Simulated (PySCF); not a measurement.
Ranking problems on computed properties.

All species are isolated and taken at one optimised geometry, non-relativistic unless stated. Electronic properties by PySCF.

Dipoles, sizes and rotational constants follow the conformer. The torsions of the flexible species, by atom-mapped SMILES:
- `[CH3:1][C:2]#[C:3][GeH2:4][NH:5][CH3:6]`: C3–Ge4–N5–C6 -177°
- `[CH3:1][NH:2][SiH2:3][PH2:4]`: C1–N2–Si3–P4 166°, H–P4–Si3–N2 -87°, H–P4–Si3–N2 178°
- `[SiH3:1][Se:2][SiH2:3][c:4]1[cH:5][cH:6][n:7][cH:8][cH:9]1`: Si1–Se2–Si3–C4 176°, Se2–Si3–C4–C5 1°
- `[CH3:1][O+:2]1[AlH2-:3][O+:4]([CH3:5])[AlH-:6]1[CH2:7][C:8]#[N:9]`: O4–Al6–C7–C8 53°
- `[NH2:1][CH2:2][GeH2:3][SH:4]`: N1–C2–Ge3–S4 -43°, H–N1–C2–Ge3 165°, H–N1–C2–Ge3 -75°, H–S4–Ge3–C2 22°

The conformers of `CCO[Si]1(Cl)CC=CC1` aren't listed.

(1) Rank by vertical ionisation energy, highest first (ΔSCF CAM-B3LYP/def2-SVPD at PBE0-D3(BJ)/def2-SVP geometries).
A. `CCO[Si]1(Cl)CC=CC1`
B. `FP(F)F`
C. `[CH3][GeH]([CH3])[CH3]`
D. `CN[SiH2]P`
E. `c1cncnc1`
F. `CC#[C][GeH2][NH]C`

(2) Give the two extremes of that set in kJ/mol.

(3) Rank by static isotropic polarisability, highest first (CAM-B3LYP/def2-SVPD at PBE0-D3(BJ)/def2-SVP geometries).
A. `c1cncnc1`
B. `P[SiH2]NC`
C. `[NH]([GeH2][C]#CC)C`
D. `[CH3][GeH]([CH3])[CH3]`
E. `[H][Ge]([H])([NH2])[NH2]`

(4) Rank by HOMO–LUMO gap, lowest first (CAM-B3LYP/def2-SVPD at PBE0-D3(BJ)/def2-SVP geometries).
A. `CCO[Si]1(Cl)CC=CC1`
B. `c1cncnc1`
C. `[H][Ge]([H])([H])[CH](C)C`
D. `[H][Ge]([H])([NH2])[NH2]`
E. `[SiH2](NC)P`
F. `[CH3][GeH]([CH3])[CH3]`
G. `FP(F)F`
H. `[SiH3][Se][SiH2]c1ccncc1`

(5) Rank by lowest singlet excitation, highest first (TDDFT CAM-B3LYP/def2-SVPD at PBE0-D3(BJ)/def2-SVP geometries).
A. `CN[SiH2]P`
B. `[H][Ge]([H])([H])[CH](C)C`
C. `[H][Ge]([H])([NH2])[NH2]`
D. `P(F)(F)F`
E. `c1cncnc1`
F. `[CH3][GeH]([CH3])[CH3]`
G. `c1nccc(c1)[SiH2][Se][SiH3]`
H. `CC#[C][GeH2][NH]C`

(6) Rank by dipole moment, highest first (CAM-B3LYP/def2-SVPD at PBE0-D3(BJ)/def2-SVP geometries).
A. `[GeH]([CH3])([CH3])[CH3]`
B. `FP(F)F`
C. `CN[SiH2]P`
D. `C[O+]1[AlH2-][O+](C)[AlH-]1[CH2]C#N`
E. `[H][Ge]([H])([H])[CH](C)C`

(7) By how much do the two ends of that ranking differ?

(8) Rank by smallest rotational constant, highest first (PBE0-D3(BJ)/def2-SVP).
A. `[CH3][GeH]([CH3])[CH3]`
B. `C[O+]1[AlH2-][O+](C)[AlH-]1[CH2]C#N`
C. `N[CH2][GeH2][SH]`
D. `[SiH3][Se][SiH2]c1ccncc1`

(9) By how much do the two ends of that ranking differ?

Results:

(1) B (12.53 eV), C (10.46 eV), E (9.88 eV), A (9.36 eV), D (8.90 eV), F (8.67 eV).

(2) `CC#[C][GeH2][NH]C`: 836 kJ/mol; `FP(F)F`: 1209 kJ/mol.

(3) C (88.6 au), B (77.9 au), D (69.6 au), A (55.9 au), E (49.3 au).

(4) H (8.08 eV), B (8.69 eV), E (9.13 eV), D (9.27 eV), A (9.74 eV), C (10.29 eV), F (10.84 eV), G (11.54 eV).

(5) D (8.09 eV), F (7.91 eV), B (7.39 eV), C (6.06 eV), A (5.89 eV), H (5.72 eV), G (4.76 eV), E (4.54 eV).

(6) D (4.34 D), B (1.37 D), C (1.09 D), E (0.82 D), A (0.48 D).

(7) By 3.86 D, between `C[O+]1[AlH2-][O+](C)[AlH-]1[CH2]C#N` and `[CH3][GeH]([CH3])[CH3]`.

(8) A (2.924 GHz), C (1.814 GHz), B (0.640 GHz), D (0.328 GHz).

(9) By 2.596 GHz, between `[CH3][GeH]([CH3])[CH3]` and `[SiH3][Se][SiH2]c1ccncc1`.

Wall time of the runs: TDDFT CAM-B3LYP/def2-SVPD (10 runs, 4 to 20 atoms), 7.9 s to 16 min each; PBE0-D3(BJ)/def2-SVP geometry optimisation (4 runs, 11 to 20 atoms), 26 s to 19 min each. They ran on one thread of various AMD EPYC, Arm Neoverse and Intel Xeon processors (where recorded). This isn't a like-for-like benchmark. Some hosts were shared with other jobs.
